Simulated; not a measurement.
Chalcopyrite AgAlS2 was calculated with HSE06+SOC (PAW).

Input:

Input:
```yaml
crystal:
  lattice:
    - [-2.86, 2.86, 5.065]
    - [2.86, -2.86, 5.065]
    - [2.86, 2.86, -5.065]
  atoms:
    - { symbol: Al, position: [0.5, 0.5, 0.0] }
    - { symbol: Al, position: [0.25, 0.75, 0.5] }
    - { symbol: Ag, position: [0.0, 0.0, 0.0] }
    - { symbol: Ag, position: [0.75, 0.25, 0.5] }
    - { symbol: S, position: [0.875, 0.8372152116, 0.4622152116] }
    - { symbol: S, position: [0.1627847884, 0.625, 0.0377847884] }
    - { symbol: S, position: [0.375, 0.4127847884, 0.5377847884] }
    - { symbol: S, position: [0.5872152116, 0.125, 0.9622152116] }
basis:
  ecutwfc: 460
  ecutrho_ratio: 4
  xc_grid: 2
kpoints:
  mp_grid: { grid: [6, 6, 6] }
  band_path: { path: [[0, 0, 0], [-0.005208, 0.005208, -0.005208]], npoints: 1 }
hamiltonian:
  xc: hse06
  dispersion: none
  pseudopotentials: { kind: paw }
scf:
  occupations: { method: fermi_dirac, width: 0.01 }
  convergence: { dr2_threshold: 0.0000000008 }
output:
  forces: true
  stress: true
  eigenvalues: true
  write_bands: true
magnetization:
  noncollinear: true
  spin_orbit: true
```

Output (set-up and result lines):

```
WARN output.stress: scf.exx.energy_threshold = 1e-6 eV is looser than the 8e-8 eV advised for a stress under a hybrid functional (1e-8 eV for each atom of the …
Crystal: 8 atoms, lattice volume = 165.719 Å³
Basis set: ecut = 460 eV, 3705 PW (Γ), exchange–correlation on 96×96×96 points (8 copies of the dense FFT grid, shifted against one another)
Bands: 84, of which v1, the nominal top of the filled ones, is band 68 counted from 1 (67 counted from 0)
Symmetry: 8 space group operations + 8 with time reversal
k-points: 30 of 216 (time reversal used)
Initial density: superposition of atomic densities (chi_scale 0.1, normalization cell, long waves kept (reshape's long-wave potential 0.02 eV rms))
Crystal: 8 atoms, lattice volume = 165.719 Å³
Initial density: handed on by an earlier stage of this run
Crystal: 8 atoms, lattice volume = 165.719 Å³
SCF 3 converged in 6 iterations: F = -19878.442786 eV  dr2 = 4.05e-11
Free energy (F): -19878.442787 eV
Internal energy: -19878.442787 eV  (E = F + TS)
E sigma→0 (E₀):  -19878.442787 eV
Fermi energy:    7.607151 eV
--- Forces (eV/Å), atoms counted from 1 ---
  atom   1  Al     0.00000000    -0.00000000    -0.00000000
  atom   2  Al     0.00000000     0.00000000    -0.00000000
  atom   3  Ag     0.00000000     0.00000000     0.00000000
  atom   4  Ag     0.00000000    -0.00000000     0.00000000
  atom   5  S     -0.42529083    -0.00000000     0.00000000
  atom   6  S      0.00000000     0.42529083     0.00000000
  atom   7  S      0.42529083     0.00000000    -0.00000000
  atom   8  S      0.00000000    -0.42529083     0.00000000
--- Stress (GPa, compression-positive) ---
        1.486757       0.000000       0.000000
        0.000000       1.486757      -0.000000
        0.000000       0.000000       2.119089
  P = ⅓ Tr σ = 1.6975 GPa (16.975 kbar)
```

The PAW data were made under PBE.

Note: cell and atoms aren't relaxed at this level (largest force 0.43 eV/Å, pressure 1.7 GPa).
